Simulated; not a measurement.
bcc K, treated with LC-ωPBE (plane waves, PAW).

Input:

Input:
```yaml
crystal:
  lattice:
    - [-2.7703203853, 2.7703203853, 2.7703203853]
    - [2.7703203853, -2.7703203853, 2.7703203853]
    - [2.7703203853, 2.7703203853, -2.7703203853]
  atoms:
    - { symbol: K, position: [0.0, 0.0, 0.0] }
basis:
  ecutwfc: 460
  ecutrho_ratio: 4
  xc_grid: 2
kpoints:
  mp_grid: { grid: [10, 10, 10] }
hamiltonian:
  xc: lc_wpbe
  dispersion: none
  pseudopotentials: { kind: paw }
scf:
  occupations: { method: fermi_dirac, width: 0.05 }
  convergence: { dr2_threshold: 0.0000000001 }
output:
  forces: false
  stress: true
  eigenvalues: true
```

Problem. How many irreducible k-points, plane waves at Γ does the program set up, and what pressure does the run end with?

Solution. 47 irreducible k-points, 1865 plane waves at Γ; P = -0.14 GPa, so the cell is stretched on average and its volume would shrink at this level.

The run printed, among other lines:

```
WARN output.stress: scf.exx.energy_threshold = 1e-6 eV is looser than the 1e-8 eV advised for a stress under a hybrid functional (1e-8 eV for each atom of the …
Crystal: 1 atoms, lattice volume = 85.045 Å³
Basis set: ecut = 460 eV, 1865 PW (Γ), exchange–correlation on 72×72×72 points (8 copies of the dense FFT grid, shifted against one another)
Bands: 9, of which v1, the nominal top of the filled ones, is band 5 counted from 1 (4 counted from 0)
Symmetry: 48 space group operations
Space group: Im-3m (ITA 229), of the structure as read, at distance tolerance 4.4e-5 Å
k-points: 47 of 1000
SCF iter   1: F=—  HF=-1537.769472 eV  |F-HF|=—  |Δ(HF+E_count)|=         —  Δρ=4.17e-4  dr2=1.20e-4
SCF iter   2: F=—  HF=-1537.769819 eV  |F-HF|=—  |Δ(HF+E_count)|=   3.48e-4  Δρ=2.36e-4  dr2=4.46e-5
  ...
SCF 1 converged in 8 iterations: F = -1537.769970 eV  dr2 = 4.09e-11
Crystal: 1 atoms, lattice volume = 85.045 Å³
Initial density: handed on by an earlier stage of this run
Functional: x = pbe(κ = 0.804, μ = 0.2195149727645171) + 1 (exact − pbe) at long range (ω = 0.7558904498503081 Å⁻¹), c = pbe(β = 0.06672455060314922)
SCF 2 converged in 7 iterations: F = -1539.509838 eV  dr2 = 5.54e-12
Crystal: 1 atoms, lattice volume = 85.045 Å³
SCF 3 converged in 6 iterations: F = -1539.521329 eV  dr2 = 1.07e-11
Crystal: 1 atoms, lattice volume = 85.045 Å³
Crystal: 1 atoms, lattice volume = 85.045 Å³
SCF 5 converged in 6 iterations: F = -1539.528507 eV  dr2 = 9.15e-12
Crystal: 1 atoms, lattice volume = 85.045 Å³
SCF 6 converged in 3 iterations: F = -1539.528860 eV  dr2 = 5.38e-13
Crystal: 1 atoms, lattice volume = 85.045 Å³
Crystal: 1 atoms, lattice volume = 85.045 Å³
SCF iter   1: F=—  HF=-1539.531267 eV  |F-HF|=—  |Δ(HF+E_count)|=         —  Δρ=3.72e-7  dr2=1.77e-10
SCF iter   2: F=-1539.531267 eV  HF=-1539.531267 eV  |F-HF|=5.48e-11  |Δ(HF+E_count)|=  2.05e-10  Δρ=1.74e-7  dr2=7.53e-11
SCF 8 converged in 2 iterations: F = -1539.531267 eV  dr2 = 7.53e-11
Free energy (F): -1539.531267 eV
Internal energy: -1539.530780 eV  (E = F + TS)
E sigma→0 (E₀):  -1539.531024 eV
Fermi energy:    1.068212 eV
--- Stress (GPa, compression-positive) ---
       -0.143357      -0.000000      -0.000000
       -0.000000      -0.143357       0.000000
       -0.000000      -0.000000      -0.143357
  P = ⅓ Tr σ = -0.1434 GPa (-1.434 kbar)
```

The cell is one volume of an energy–volume scan, off the minimum.

The PAW data were made under PBE.

Note: the run warned that the count of filled bands differs between k points.
